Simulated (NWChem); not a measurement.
**One shape, several levels: C3HNO (SMILES N#C[C]C=O)**

Aim: a comparison of 3 runs (UHF/STO-3G, UHF/3-21G, UB3LYP/6-31G*) of C3HNO. 

Program for the calculation: NWChem 7.3.0.

### 1 The molecule

C3HNO has 6 atoms, charge 0, and is taken as a triplet. SMILES: `N#C[C]C=O`. The shape is that of a GFN2-xTB optimisation. This is one conformer, not always the lowest.

Bond lengths: N1–C2 1.183 Å, C2–C3 1.300 Å, C3–C4 1.392 Å, C4–O5 1.206 Å, C4–H6 1.125 Å. Angles: N1–C2–C3 174.1°, C2–C3–C4 155.7°, C3–C4–O5 131.4°, C3–C4–H6 108.9°, O5–C4–H6 119.6°.

### 2 Energy and forces at UHF/STO-3G (run 1)

File mol.nw:

```
echo
start mol
title "C3HNO hf"
memory 2200 mb

geometry units angstroms noautosym nocenter noautoz
  N     0.938550   -2.485950   -0.434060
  C     0.450300   -1.417890   -0.294570
  C    -0.189820   -0.289440   -0.214820
  C    -0.390530    1.030720    0.179070
  O    -1.294950    1.799460   -0.036040
  H     0.486460    1.363090    0.800420
end

basis spherical bse
  * library STO-3G
end

scf
  triplet
  uhf
  thresh 1e-08
  maxiter 80
end

task scf gradient
```

Command:

```
$ nwchem mol.nw > mol.out
```

Log:

```text
[...]
  functions       =    26
[...]
  wavefunction    = UHF
[...]
         Total SCF energy =   -240.263085354057
      One electron energy =   -570.136205944889
      Two electron energy =    207.453092075433
 Nuclear repulsion energy =    122.420028515399
                       Sz =      1.0000
                 Sz(Sz+1) =      2.0000
                      S^2 =      2.7259
[...]
                         UHF ENERGY GRADIENTS
    atom               coordinates                        gradient
                 x          y          z           x          y          z
   1 N       1.773602  -4.697764  -0.820254   -0.056974   0.122243   0.015396
   2 C       0.850944  -2.679424  -0.556657    0.035272  -0.085533  -0.013390
   3 C      -0.358708  -0.546962  -0.405951    0.031834   0.008624   0.021098
   4 C      -0.737995   1.947778   0.338393   -0.143607   0.044261  -0.063869
   5 O      -2.447101   3.400486  -0.068106    0.120739  -0.087183   0.034557
   6 H       0.919276   2.575867   1.512574    0.012737  -0.002412   0.006209
[...]
```

It took 5.1 s on 1 thread of Intel Xeon Platinum 8259CL at 2.50GHz (Skylake/Cascade Lake), shared host; peak memory 0.099 GiB.

### 3 Energy and gradient at UHF/3-21G (run 2)

File sp.nw:

```
start sp
title "C3HNO hf"
memory 2200 mb

geometry units angstrom noautosym nocenter noautoz
 N      0.938550    -2.485950    -0.434060
 C      0.450300    -1.417890    -0.294570
 C     -0.189820    -0.289440    -0.214820
 C     -0.390530     1.030720     0.179070
 O     -1.294950     1.799460    -0.036040
 H      0.486460     1.363090     0.800420
end

basis spherical bse
 * library 3-21G
end

scf
 triplet
 uhf
 thresh 1e-08
 maxiter 80
 noprint "final vectors analysis"
end

task scf gradient
```

Command:

```
$ nwchem sp.nw > sp.out
```

Log:

```text
[...]
  functions       =    47
[...]
  wavefunction    = UHF
[...]
         Total SCF energy =   -242.041820770880
      One electron energy =   -570.180429881378
      Two electron energy =    205.718580595099
 Nuclear repulsion energy =    122.420028515399
                       Sz =      1.0000
                 Sz(Sz+1) =      2.0000
                      S^2 =      2.5719
[...]
                         UHF ENERGY GRADIENTS
    atom               coordinates                        gradient
                 x          y          z           x          y          z
   1 N       1.773602  -4.697764  -0.820254   -0.020782   0.038439   0.003316
   2 C       0.850944  -2.679424  -0.556657    0.017962  -0.030698  -0.002086
   3 C      -0.358708  -0.546962  -0.405951    0.016298   0.006361   0.011803
   4 C      -0.737995   1.947778   0.338393   -0.090513   0.017838  -0.044072
   5 O      -2.447101   3.400486  -0.068106    0.057893  -0.033630   0.019641
   6 H       0.919276   2.575867   1.512574    0.019141   0.001690   0.011398
[...]
```

It took 4.5 s on 1 thread of Intel Xeon Platinum 8259CL at 2.50GHz (Skylake/Cascade Lake), shared host; peak memory 0.099 GiB.

### 4 Energy and forces at UB3LYP/6-31G(d) (Cartesian functions) (run 3)

File run.py:

```python
from ase import Atoms
from ase.calculators.nwchem import NWChem

molecule = Atoms(['N', 'C', 'C', 'C', 'O', 'H'], positions=[
    [0.938550, -2.485950, -0.434060],
    [0.450300, -1.417890, -0.294570],
    [-0.189820, -0.289440, -0.214820],
    [-0.390530, 1.030720, 0.179070],
    [-1.294950, 1.799460, -0.036040],
    [0.486460, 1.363090, 0.800420],
])

calc = NWChem(
    label='a',
    theory='dft',
    memory='2200 mb',
    basis='6-31G*',
    dft={'xc': 'b3lyp', 'mult': '3', 'grid': 'xfine', 'convergence': 'energy 1e-08', 'iterations': '100', 'mulliken': None},
)
molecule.calc = calc

forces = molecule.get_forces()
e = molecule.get_potential_energy()
print(f"E = {e:.6f} eV")
print("forces (eV/A):")
for s, f in zip(molecule.symbols, forces):
    print(f"{s:2s} {f[0]:10.5f} {f[1]:10.5f} {f[2]:10.5f}")
```

Command:

```
$ export ASE_NWCHEM_COMMAND="nwchem PREFIX.nwi > PREFIX.nwo"
$ python run.py
```

Log:

```text
E = -6659.708869 eV
forces (eV/A):
N     0.84430   -1.67255   -0.17643
C    -0.28642    0.66509    0.10326
C    -0.92771   -0.31265   -0.64242
C     1.86734    0.73158    1.32911
O    -1.32000    0.50877   -0.54549
H    -0.17751    0.07976   -0.06803
```

The calculator wrote a.nwi:

```
title "a"

permanent_dir a

scratch_dir a

start a

geometry units angstrom nocenter noautosym noautoz
  N  9.3855000000000000e-01 -2.4859499999999999e+00 -4.3406000000000000e-01
  C  4.5029999999999998e-01 -1.4178900000000001e+00 -2.9457000000000000e-01
  C  -1.8981999999999999e-01 -2.8943999999999998e-01 -2.1482000000000001e-01
  C  -3.9052999999999999e-01 1.0307200000000001e+00 1.7907000000000001e-01
  O  -1.2949500000000000e+00 1.7994600000000001e+00 -3.6040000000000003e-02
  H  4.8646000000000000e-01 1.3630899999999999e+00 8.0042000000000002e-01
end

memory 2200 mb

basis noprint
   * library 6-31G*
end

dft
  xc b3lyp
  mult 3
  grid xfine
  convergence energy 1e-08
  iterations 100
  mulliken
end

task dft gradient
```

a.nwo:

```text
Northwest Computational Chemistry Package (NWChem) 7.3.0
             --------------------------------------------------------

           Job information
           ---------------

    nwchem branch   = 7.3.0
    use scalapack   = T
    input           = a.nwi
    prefix          = a.
    data base       = a/a.db
    status          = startup
    nproc           =        1

           Memory information
           ------------------

    heap     =     72089596 doubles =      550.0 Mbytes
    stack    =     72089601 doubles =      550.0 Mbytes
    global   =    144179200 doubles =     1100.0 Mbytes (distinct from heap & stack)
    total    =    288358397 doubles =     2200.0 Mbytes
    verify   = yes
    hardfail = no

           Directory information
           ---------------------

  0 permanent = a
  0 scratch   = a

                                NWChem Input Module
                                -------------------

                                         a
                                         -

[... 27 lines left out ...]
            Nuclear Dipole moment (a.u.)
[... 78 lines left out ...]
          Convergence on energy requested:  1.00D-08
[... 25 lines left out ...]
          Spatial weights used:  Erf1
[... 4 lines left out ...]
          total energy or number of iterations.
[... 28 lines left out ...]
 2-e energy   =     204.219994
[... 55 lines left out ...]
      One electron energy =     -573.015245154014
[... 2 lines left out ...]
 Nuclear repulsion energy =      122.420028515398
[... 1216 lines left out ...]
          Convergence on energy requested:  1.00D-08
[... 25 lines left out ...]
          Spatial weights used:  Erf1
[... 4 lines left out ...]
          total energy or number of iterations.
[... 18 lines left out ...]
                            NWChem DFT Gradient Module
                            --------------------------

                                         a

  charge          =   0.00
  wavefunction    = open shell

                         DFT ENERGY GRADIENTS

    atom               coordinates                        gradient
                 x          y          z           x          y          z
   1 N       1.773602  -4.697764  -0.820254   -0.016419   0.032526   0.003431
   2 C       0.850944  -2.679424  -0.556657    0.005570  -0.012934  -0.002008
   3 C      -0.358708  -0.546962  -0.405951    0.018041   0.006080   0.012493
   4 C      -0.737995   1.947778   0.338393   -0.036314  -0.014227  -0.025847
   5 O      -2.447101   3.400486  -0.068106    0.025670  -0.009894   0.010608
   6 H       0.919276   2.575867   1.512574    0.003452  -0.001551   0.001323

                 ----------------------------------------
                 |  Time  |  1-e(secs)   |  2-e(secs)   |
                 ----------------------------------------
                 |  CPU   |       0.01   |       2.50   |
                 ----------------------------------------
                 |  WALL  |       0.01   |       2.50   |
                 ----------------------------------------

 Task  times  cpu:       68.7s     wall:       68.7s
 Total times  cpu:       68.7s     wall:       68.7s
```

It took 70 s on 1 thread of Intel Xeon Platinum 8259CL at 2.50GHz (Skylake/Cascade Lake), shared host; peak memory 0.14 GiB.

### 5 Overview of the runs

```
run                                level  Cartesian functions  iteration cap  energy (Eh)  dipole moment (D)  HOMO energy (eV)  LUMO energy (eV)  wall time
  1                           UHF/STO-3G                   no             80  -240.263085               1.26            -10.04              5.39      5.1 s
  2                            UHF/3-21G                   no             80  -242.041821               1.32                 –                 –      4.5 s
  3  UB3LYP/6-31G* (Cartesian functions)                  yes            100  -244.739789               1.25             -7.74             -4.87       70 s
```

### 6 Outcome

| quantity | value |
| --- | --- |
| run 3: total energy | -244.73979 Eh |
| run 3: dipole moment | 1.25 D |
| run 3: HOMO energy (highest over α and β) | -7.74 eV |
| run 3: LUMO energy (lowest over α and β) | -4.87 eV |
| run 3: ⟨S²⟩ | 2.056 |
| run 3: largest force on an atom | 2.406 eV/Å |

**Reading.** The dipole moment (its size) runs from 1.25 D (UB3LYP/6-31G*) to 1.32 D (UHF/3-21G). The two ends differ in method and basis. In run 1 the basis is minimal, so the values are rough. Spin contamination of the reference: run 1 ⟨S²⟩ = 2.73, run 2 ⟨S²⟩ = 2.57. Where it is this large, the reference is a mixture of spin states, and values that rest on it are in doubt. All runs together took 80 s, the longest 70 s.
